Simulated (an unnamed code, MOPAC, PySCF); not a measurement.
Noncovalent pair: H2O (SMILES O) (first 3 atoms) with H2O (SMILES O); geometry from B3LYP-D3(BJ)/def2-TZVP, rigid monomers moved along the line of their centres of mass till O1···H5 is 2.22 Å.
(charge 0, multiplicity 1):
```xyz
6

O     -0.0923     0.2460     0.6045
H      0.7779     0.2731     0.1918
H     -0.5507    -0.4981     0.1986
O      0.3003    -0.4202     3.6952
H      0.1401    -0.1442     2.7785
H     -0.0954     0.2652     4.2414
```

Monomers are frozen at their geometry in the pair; levels with a basis set take the counterpoise correction. Rows marked so take none.

Frozen-core correlation. CBS(a, b) extrapolates the correlation energy as X⁻³ and adds the Hartree–Fock energy of set b. Rows in 3-21G, 6-311+G**, 6-31G* carry no dispersion term and start afresh at each structure (6-31G* with six Cartesian d functions). MP2/6-31G* freezes PySCF's default core. The state that AM1, PM7 reach isn't checked; PM7 holds dispersion and hydrogen-bond terms.

Codes used: unnamed code (Gaussian orbitals); MOPAC for AM1, PM7 (differences of heats of formation); PySCF for 3-21G rows, 6-311+G** rows, 6-31G* rows, the dispersion terms.

Other levels give for the interaction energy: PBE/def2-TZVPPD -4.43; B3LYP/def2-TZVPPD -4.08; B3LYP-D3(BJ)/def2-TZVPPD -4.59; wB97M-V/def2-TZVPPD -4.48; MP2/CBS(aug-cc-pVTZ, aug-cc-pVQZ) + ΔCCSD(T)/aug-cc-pVTZ -4.52 kcal/mol.

What do these common cheap choices give for the same quantity: AM1, PM7, HF/3-21G (no counterpoise), HF/6-31G*, HF/6-31G* (no counterpoise), B3LYP/6-311+G** (no counterpoise), M06-2X/6-31G* (no counterpoise), MP2/6-31G*?

AM1 -3.13; PM7 -4.62; HF/3-21G (no counterpoise) -8.94; HF/6-31G* -4.62; HF/6-31G* (no counterpoise) -5.42; B3LYP/6-311+G** (no counterpoise) -5.15; M06-2X/6-31G* (no counterpoise) -6.52; MP2/6-31G* -4.97 kcal/mol. They span -8.94 to -3.13 kcal/mol.

The unnamed code is a quantum-chemistry and plane-wave program.
